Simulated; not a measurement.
The cluster C4⁺, relaxed as a doublet with UKS r2SCAN-D4/def2-TZVP, starting from the GFN2-xTB geometry. Force threshold 0.02 eV/Å.

The charge 1 doublet is spin-contaminated (final ⟨S²⟩ up to 1.13, 0.75 for a pure state). The structure comes from a short search, and lower isomers may exist.

Start:

```
atom    x (Å)    y (Å)    z (Å)
  C1  -0.3472   0.9092   0.5257
  C2   0.2693  -0.8517  -0.6525
  C3   0.7292   0.3737  -0.1767
  C4  -0.6514  -0.4313   0.3036
```

Problem. Estimate the energy that the relaxation releases and the steps that it takes.

Solution. 18.8 kJ/mol, in 8 steps; 12 s on 4 threads of Arm Neoverse V1 on a shared host. No frequencies were taken in this run, so the end may be a saddle point.

Problem. Does the start keep its bonding and symmetry?

Solution. By distances, no bond broke or formed. The bond that changes most is C2–C4, from 1.39 to 1.47 Å (atoms count from 1). Point group C2v at the start, Cs at the end, both within 0.05 Å.

Problem. Predict the relaxed structure.

Solution. 
```xyz
4

C    -0.343    0.926    0.567
C     0.306   -0.932   -0.682
C     0.689    0.394   -0.176
C    -0.653   -0.388    0.291
```
Bond lengths: 5 × C–C 1.38 to 1.62 Å.
